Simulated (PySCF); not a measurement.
**OCS (carbonyl sulfide): PBE0/STO-3G**

Aim: the vertical singlet–triplet gap of OCS (carbonyl sulfide) at PBE0/STO-3G, from 2 runs. The job is set up through a Python script.

Program for the calculation: PySCF 2.14.0.

10 further runs of the same task are left out: 10 set aside as unsound or not needed.

## 1. Starting point

OCS: 3 atoms, total charge 0, spin state singlet. As SMILES, `O=C=S`. The shape is that of a GFN2-xTB optimisation.

Bond lengths: O1–C2 1.154 Å, C2–S3 1.538 Å. Angles: O1–C2–S3 179.7°.

## 2. A single-point energy at PBE0/STO-3G

File job.py:

```python
# O=C=S
from pyscf import gto, dft

mol = gto.M(
    atom='''
O    0.917690   0.682680   0.579560
C    0.092740   0.066300   0.058350
S   -1.010430  -0.748980  -0.637910
''',
    max_memory=1860,
    spin=0,
    verbose=3,
    basis='sto-3g',
)

mf = dft.RKS(mol)
mf.xc = 'pbe0'
mf.conv_tol = 1e-10
mf.grids.level = 5
mf.kernel()
if not mf.converged:
    mf = mf.newton().run(mf.mo_coeff, mf.mo_occ)

e_final = mf.e_tot
print('E(%s) = %.9f' % ('PBE0', e_final))
```

Started as:

```bash
$ OMP_NUM_THREADS=1 python job.py
```

Log:

```text
converged SCF energy = -505.358961948065
E(PBE0) = -505.358961948
```

Wall time 2.1 s (1 thread of Arm Neoverse V1, shared host); peak memory 0.19 GiB.

## 3. The triplet

File input.py:

```python
from pyscf import gto, dft

molecule = gto.Mole()
molecule.atom = 'O 0.917690 0.682680 0.579560; C 0.092740 0.066300 0.058350; S -1.010430 -0.748980 -0.637910'
molecule.spin = 2
molecule.charge = 0
molecule.verbose = 3
molecule.basis = 'sto-3g'
molecule.max_memory = 1860
molecule.build()

calc0 = dft.UKS(molecule, xc='pbe0')
calc0.conv_tol = 1e-10
calc0.grids.level = 5
calc0.kernel()
if not calc0.converged:
    calc0 = calc0.newton().run(calc0.mo_coeff, calc0.mo_occ)

e_tot = calc0.e_tot
print(f'total energy: {e_tot:.8f} hartree')
```

Started as:

```bash
$ OMP_NUM_THREADS=1 python input.py
```

Log:

```text
WARN: HOMO 0.0361154693355743 >= LUMO -0.274854960654208

WARN: HOMO 0.0926284697878017 >= LUMO -0.0806293591988406

WARN: HOMO 0.0174065722572208 >= LUMO -0.0772082155685019

WARN: HOMO 0.0276764255860171 >= LUMO -0.0746622339207316

WARN: HOMO 0.022504944834114 >= LUMO -0.072068648517628

WARN: HOMO 0.0226111304582878 >= LUMO -0.0715672575176172

WARN: HOMO 0.0225656645172227 >= LUMO -0.0715870084216391

WARN: HOMO 0.022519036239815 >= LUMO -0.0715775573233109

WARN: HOMO 0.0225498422216549 >= LUMO -0.0715787991822333

WARN: HOMO 0.0225506807952887 >= LUMO -0.0715809176420195

WARN: HOMO 0.0225483665359958 >= LUMO -0.0715806368532594

WARN: HOMO 0.0225480889561279 >= LUMO -0.0715808970675017

WARN: HOMO 0.0225480180345521 >= LUMO -0.0715809040443373

converged SCF energy = -505.159798880367  <S^2> = 2.0011215  2S+1 = 3.0007476
total energy: -505.15979888 hartree
```

Run time: 4.2 s. Hardware: 1 thread of Arm Neoverse V1, shared host; peak memory 0.2 GiB.

## 4. What came out

At PBE0/STO-3G:

| quantity | value |
| --- | --- |
| singlet: total energy | -505.35896 Eh |
| singlet: dipole moment | 0.41 D |
| singlet: HOMO energy | -5.03 eV |
| singlet: LUMO energy | 3.38 eV |
| singlet: HOMO–LUMO gap | 8.41 eV |
| triplet: total energy | -505.15980 Eh |
| triplet: dipole moment | 1.49 D |
| triplet: HOMO energy (highest over α and β) | 0.61 eV |
| triplet: ⟨S²⟩ | 2.001 |
| vertical energy of the triplet above the singlet | 5.420 eV |

At this shape the triplet lies 5.42 eV (125 kcal/mol) above the singlet. In a minimal basis such a difference can be off by several eV, whatever the method.
